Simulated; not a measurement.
Relaxation of OS (multiplicity 5; pre-relaxed with frozen-core CCSD(T)/6-31G). Method: frozen-core full CI/6-31G, unrestricted as run.

Input:
```yaml
crystal:
  periodic: [false, false, false]
  atoms:
    - { symbol: S, position_ang: [1.245216, -0.00446, -0.011335] }
    - { symbol: O, position_ang: [-1.245216, 0.00446, 0.011335] }
basis:
  gaussian: { orbitals: "6-31G" }
correlation:
  method: fci
scf:
  omitted_lower_state_checks: [cluster_reference, increment]
magnetization:
  spin_polarized: true
  initial_magnetization: 4
relax:
  f_tol: 0.004
  max_steps: 150
  escape_saddle: false
```

Output:

```
[...]
these checks for a lower state are left out or cut short: cluster_reference, increment
integrals: 0.00 GiB planned
404 factors; integrals over basis functions are off by at most 2.3e-8 eV
mean field: 0.06 GiB planned
mean field evaluation 1: about -12848.0768 eV, gradient 5.6e0 eV
mean field evaluation 2: about -12848.1567 eV, gradient 5.8e0 eV
mean field evaluation 4: about -12848.5164 eV, gradient 2.3e0 eV
mean field evaluation 8: about -12848.4076 eV, gradient 2.1e-1 eV
mean field evaluation 16: about -12850.2701 eV, gradient 1.6e-6 eV
mean field evaluation 32: about -12850.3183 eV, gradient 2.5e-6 eV
mean field evaluation 64: about -12847.1205 eV, gradient 1.4e1 eV
mean field evaluation 96: about -12850.3183 eV, gradient 2.1e-6 eV
mean field evaluation 128: about -12850.2324 eV, gradient 1.9e0 eV
mean field evaluation 160: about -12850.2987 eV, gradient 4.7e-1 eV
mean field evaluation 192: about -12849.5136 eV, gradient 2.2e-1 eV
mean field evaluation 224: about -12850.2126 eV, gradient 5.8e-1 eV
mean field evaluation 256: about -12849.5005 eV, gradient 1.7e-1 eV
mean field evaluation 288: about -12848.4113 eV, gradient 1.7e-5 eV
mean field -12850.31825140 eV, -472.2404854806 hartree, gradient 4.0e-6 eV, S^2 6.008191; 20 other end points of the search recorded, 0 dependent functions left out
6 core orbitals not correlated
reference -12850.20914314 eV, -472.2364758260 hartree; 8, 4 occupied and 8, 12 virtual orbitals, 404 factors
configuration interaction: 3.49 GiB planned
state -12852.94470216 eV, -472.3370057656 hartree
the calculation of the forces begins
relax step   1: F+E_penalty+E_count = -12852.94470216 eV  Δ(F+E_penalty+E_count) = +0.000e0 eV  max|allowed force component| = 1.253e-1 eV/Å  Δτ_max = 0.0000 Å  (817 SCF iters, accepted)
these checks for a lower state are left out or cut short: starts, cluster_reference, orbital_swaps, neighbouring_geometries, increment
integrals: 0.00 GiB planned
404 factors; integrals over basis functions are off by at most 2.3e-8 eV
mean field: 0.06 GiB planned
mean field evaluation 320: about -12850.3727 eV, gradient 2.1e-6 eV
mean field -12850.37268738 eV, -472.2424859656 hartree, gradient 3.3e-6 eV, S^2 6.007917; 0 other end points of the search recorded, 0 dependent functions left out
6 core orbitals not correlated
reference -12850.26785666 eV, -472.2386335077 hartree; 8, 4 occupied and 8, 12 virtual orbitals, 404 factors
configuration interaction: 3.49 GiB planned
state -12852.94900609 eV, -472.3371639319 hartree
the calculation of the forces begins
relax step   2: F+E_penalty+E_count = -12852.94900609 eV  Δ(F+E_penalty+E_count) = -4.304e-3 eV  max|allowed force component| = 5.361e-2 eV/Å  Δτ_max = 0.0246 Å  (45 SCF iters, accepted)
these checks for a lower state are left out or cut short: starts, cluster_reference, orbital_swaps, neighbouring_geometries, increment
integrals: 0.00 GiB planned
404 factors; integrals over basis functions are off by at most 2.3e-8 eV
mean field: 0.06 GiB planned
mean field -12850.40788583 eV, -472.2437794849 hartree, gradient 2.3e-6 eV, S^2 6.007728; 0 other end points of the search recorded, 0 dependent functions left out
6 core orbitals not correlated
reference -12850.30595879 eV, -472.2400337355 hartree; 8, 4 occupied and 8, 12 virtual orbitals, 404 factors
configuration interaction: 3.49 GiB planned
state -12852.95020764 eV, -472.3372080882 hartree
the calculation of the forces begins
relax step   3: F+E_penalty+E_count = -12852.95020764 eV  Δ(F+E_penalty+E_count) = -1.202e-3 eV  max|allowed force component| = 1.350e-2 eV/Å  Δτ_max = 0.0184 Å  (44 SCF iters, accepted)
these checks for a lower state are left out or cut short: starts, cluster_reference, orbital_swaps, neighbouring_geometries, increment
integrals: 0.00 GiB planned
404 factors; integrals over basis functions are off by at most 2.3e-8 eV
mean field: 0.06 GiB planned
mean field evaluation 352: about -12850.4197 eV, gradient 1.0e-6 eV
mean field -12850.41969034 eV, -472.2442132927 hartree, gradient 2.5e-6 eV, S^2 6.007662; 0 other end points of the search recorded, 0 dependent functions left out
6 core orbitals not correlated
reference -12850.31876602 eV, -472.2405043924 hartree; 8, 4 occupied and 8, 12 virtual orbitals, 404 factors
configuration interaction: 3.49 GiB planned
state -12852.95030540 eV, -472.3372116809 hartree
the calculation of the forces begins
relax step   4: F+E_penalty+E_count = -12852.95030540 eV  Δ(F+E_penalty+E_count) = -9.776e-5 eV  max|allowed force component| = 1.263e-3 eV/Å  Δτ_max = 0.0067 Å  (44 SCF iters, accepted)
these checks for a lower state are left out or cut short: cluster_reference, increment
integrals: 0.00 GiB planned
404 factors; integrals over basis functions are off by at most 2.3e-8 eV
mean field: 0.06 GiB planned
mean field evaluation 384: about -12850.3719 eV, gradient 2.1e-6 eV
mean field evaluation 416: about -12850.1800 eV, gradient 2.8e-5 eV
mean field evaluation 448: about -12850.3327 eV, gradient 5.3e-1 eV
mean field evaluation 480: about -12850.4182 eV, gradient 9.6e-2 eV
mean field evaluation 512: about -12850.4139 eV, gradient 3.6e-1 eV
mean field evaluation 544: about -12850.1793 eV, gradient 5.8e-3 eV
mean field evaluation 576: about -12848.2931 eV, gradient 2.5e0 eV
mean field evaluation 608: about -12850.2496 eV, gradient 2.1e-6 eV
mean field -12850.41969034 eV, -472.2442132927 hartree, gradient 2.5e-6 eV, S^2 6.007662; 21 other end points of the search recorded, 0 dependent functions left out
6 core orbitals not correlated
reference -12850.31876602 eV, -472.2405043924 hartree; 8, 4 occupied and 8, 12 virtual orbitals, 404 factors
configuration interaction: 3.49 GiB planned
state -12852.95030540 eV, -472.3372116809 hartree
the calculation of the forces begins
Total energy: -12852.95030540 eV, -472.3372116809 hartree
Atom 0 at     1.294870    -0.004638    -0.011787 Å, force     0.001263    -0.000005    -0.000011 eV/Å
Atom 1 at    -1.294870     0.004638     0.011787 Å, force    -0.001263     0.000005     0.000011 eV/Å
Dipole moment:     0.043966    -0.000157    -0.000400 e Å
Checks for a lower state left out: cluster_reference, increment
```

Vibrations at the relaxed geometry, end of the output:

```
403 factors; integrals over basis functions are off by at most 2.3e-8 eV
mean field: 0.06 GiB planned
mean field evaluation 480: about -12850.4218 eV, gradient 1.3e-4 eV
mean field -12850.42183004 eV, -472.2442919253 hartree, gradient 4.3e-6 eV, S^2 6.007650; 0 other end points of the search recorded, 0 dependent functions left out
6 core orbitals not correlated
reference -12850.32108917 eV, -472.2405897665 hartree; 8, 4 occupied and 8, 12 virtual orbitals, 403 factors
configuration interaction: 3.49 GiB planned
state -12852.95030586 eV, -472.3372116979 hartree
the calculation of the forces begins
Total energy: -12852.95030540 eV, -472.3372116809 hartree
Atom 0 at     1.294870    -0.004638    -0.011787 Å, force     0.001263    -0.000005    -0.000011 eV/Å
Atom 1 at    -1.294870     0.004638     0.011787 Å, force    -0.001263     0.000005     0.000011 eV/Å
Dipole moment:     0.043966    -0.000157    -0.000400 e Å
Vibrations: 148.72 cm⁻¹, zero-point energy 0.009220 eV
Checks for a lower state left out: cluster_reference, increment
```

Outcome: it ends as a complex of S + O (closest contact S1···O2 2.6 Å); minimum. Full CI is exact only within this basis and frozen core, and gives the lowest state of the symmetry of its starting determinant. Which piece holds the spin is not read from the run. At this level the state lies 269.1 kJ/mol above the end found at multiplicity 3. Bonds are judged by distance (1.2 times the sum of covalent radii, 1.32 for bridging hydrogen, 1.5 where pieces are held stiffly; atoms across a flat four-ring of two O, N, S or halogen bridges, and doubly bridged s-block atoms, are not joined). Atom labels in these lines count from 1, the log counts from 0.
